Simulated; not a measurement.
An input meant for the cluster NaH₂ (charge 0, doublet).

```yaml
crystal:
  periodic: [false, false, false]
  atoms:
    - {symbol: Na, position_ang: [-1.241617, -2.595095, -0.206235]}
    - {symbol: H, position_ang: [0.769671, 1.637917, 0.130475]}
    - {symbol: H, position_ang: [0.471947, 0.957178, 0.075770]}
basis:
  gaussian: {orbitals: def2-mTZVP}
magnetization: {spin_polarized: true, initial_magnetization: 1}
hamiltonian: {xc: {name: HF}}
correlation: {method: mp2, frozen_orbitals: {Na: 9}}
scf: {lower_state_search: off}
output: {forces: true}
```

```sh
$ dft run in.yaml --threads 4 --pin off --events-out ev --progress --plain --max-ram 3916MiB
```

It prints (some lines left out):

```
Functional definition: HF
Error: "frozen_orbitals" has no count for H
```

(1) What is wrong with this run?

Results:

(1) Frozen orbitals are typed for one element alone, and the program wants a count for each (the count typed has to fit that element's core, too). The input was rejected before any iteration.

Timing: the run behind this (3 atoms in its input) lasted 0.05 s of wall time on 4 threads of Arm Neoverse V1. The host was shared, and the program was a development build.
